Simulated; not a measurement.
We consider bcc Rb, described by PBE (plane waves, PAW).

A relaxed, unreconstructed slab of the (211) face has 6 atoms, two equal faces of 39.097 Å² each and an energy of -19603.6640 eV. A bulk cell of 6 atoms with the same orientation and in-plane k mesh has -19604.0952 eV. Energies are extrapolated to zero smearing.

Settings: plane-wave cutoff 500 eV, 8×12×1 k mesh (along the axes of the cell as run), Fermi–Dirac smearing 0.1 eV, scalar-relativistic PAW data made under PBE.

Worked out: γ = (E_slab − N E_bulk per atom)/2A = [-19603.6640 − 6 × (-19604.0952/6)]/(2 × 39.097) = 0.0055 eV/Å². With 16.022 J/m² per eV/Å² this is 0.09 J/m², or 0.22 eV per surface cell and face.

The program is an electronic-structure code.
